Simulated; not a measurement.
Harmonic frequencies (cm⁻¹) at PBE0-D4/def2-TZVP from the program: 76, 189, 237, 246, 304, 376, 556, 615, 845, 878, 980, 1037, 1065, 1080, 1174, 1253, 1288, 1366, 1411, 1419, 1466, 1487, 1500, 1772, 3045, 3048, 3109, 3134, 3140, 3211.

Each molecule was computed in one conformer, which needn't be the lowest.

(1) Which molecule is it?
A. `C/C(=C/F)CF`
B. `FC1(F)CCC1`
C. `C/C=C(\F)CF`
D. `C/C=C/C(F)F`

Results:

(1) A.

Wall-clock times of runs on species here: PBE0-D4/def2-TZVP vibrational analysis (4 runs), 2.6 to 4.8 min each. They ran on 4 threads of AMD EPYC 7B13 or Arm Neoverse V1 (where recorded). Some shared hosts; development build.
